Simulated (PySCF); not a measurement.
How the method moves the HOMO and LUMO of `CNC(C)=S`

C3H7NS.
Geometry (PBE0-D3(BJ)/def2-SVP, Å), atoms numbered from 1 in this order:
```
atom  x, y, z in Å
C1     1.846   -0.162   -0.093
N2     0.439    0.128   -0.062
C3    -0.488   -0.555    0.634
C4    -1.883   -0.007    0.482
S5    -0.165   -1.868    1.586
H6     2.436    0.681    0.301
H7     2.015   -1.045    0.539
H8     2.184   -0.382   -1.119
H9     0.113    0.916   -0.611
H10   -2.598   -0.657    0.995
H11   -2.160    0.069   -0.582
H12   -1.944    1.004    0.919
```

Basis pcSseg-2 throughout (PySCF), one geometry. Isolated species at its PBE0-D3(BJ)/def2-SVP geometry (one conformer only).

Question: How do the orbital energies, the gap and the dipole change with the method?

Answer: 
| method | kind | HOMO (eV) | LUMO (eV) | gap (eV) | μ (D) | SCF cycles |
| --- | --- | --- | --- | --- | --- | --- |
| BLYP | GGA | -4.63 | -1.54 | 3.09 | 4.49 | 16 |
| B97-D | GGA | -4.75 | -1.59 | 3.16 | 4.56 | 16 |
| OPBE | GGA | -4.78 | -1.60 | 3.18 | 4.58 | 16 |
| PBE | GGA | -4.80 | -1.67 | 3.13 | 4.55 | 16 |
| KT3 | GGA | -4.89 | -1.65 | 3.24 | 4.46 | 16 |
| BP86 | GGA | -4.89 | -1.76 | 3.13 | 4.57 | 16 |
| KT2 | GGA | -4.91 | -1.65 | 3.26 | 4.48 | 16 |
| LDA | LDA | -4.94 | -1.85 | 3.09 | 4.57 | 15 |
| B97-2 | global hybrid | -5.73 | -0.83 | 4.90 | 4.66 | 14 |
| B3LYP | global hybrid | -5.74 | -0.99 | 4.75 | 4.60 | 14 |
| PBE0 | global hybrid | -5.99 | -0.78 | 5.21 | 4.67 | 14 |
| mPW1PW91 | global hybrid | -6.00 | -0.79 | 5.21 | 4.67 | 14 |
| BHandHLYP | global hybrid | -7.03 | 0.26 | 7.29 | 4.74 | 13 |
| CAM-B3LYP | range-separated hybrid | -7.29 | 0.31 | 7.61 | 4.69 | 14 |
| wB97X-D | range-separated hybrid | -7.82 | 0.97 | 8.79 | 4.78 | 15 |
| LC-wPBE | range-separated hybrid | -8.67 | 1.37 | 10.04 | 4.82 | 15 |
| HF | Hartree–Fock | -8.69 | 2.21 | 10.90 | 5.05 | 12 |

The HOMO spans 4.05 eV, from BLYP down to HF, and the gap runs from 3.09 eV (BLYP) to 10.90 eV (HF). Over the methods BLYP (0 %), B97-D (0 %), OPBE (0 %), PBE (0 %), KT3 (0 %), BP86 (0 %), KT2 (0 %), LDA (0 %), B97-2 (21 %), B3LYP (20 %), PBE0 (25 %), mPW1PW91 (25 %), BHandHLYP (50 %), HF (100 %), a straight line through the gap against the share of exact exchange rises by 0.78 eV for each 10 % (correlation coefficient 0.999). The dipole ranges from 4.46 D (KT3) to 5.05 D (HF). This basis has no diffuse functions.

The vertical ΔSCF ionisation energy at CAM-B3LYP/def2-SVPD is 8.15 eV; −ε(HOMO) comes closest to it with wB97X-D (7.82 eV).

Time and hardware: 18 timed runs behind this (inputs of 12 atoms) needed 25 to 65 s of wall time each (median 55 s), on one thread (processor not recorded). Of these: HF/pcSseg-2 NMR shielding, 25 s; LDA/pcSseg-2 NMR shielding, 44 s; CAM-B3LYP/pcSseg-2 NMR shielding, 48 s; PBE/pcSseg-2 NMR shielding, 60 s; TDDFT CAM-B3LYP/def2-SVPD, 63 s; KT3/pcSseg-2 NMR shielding, 65 s. This isn't a like-for-like benchmark.
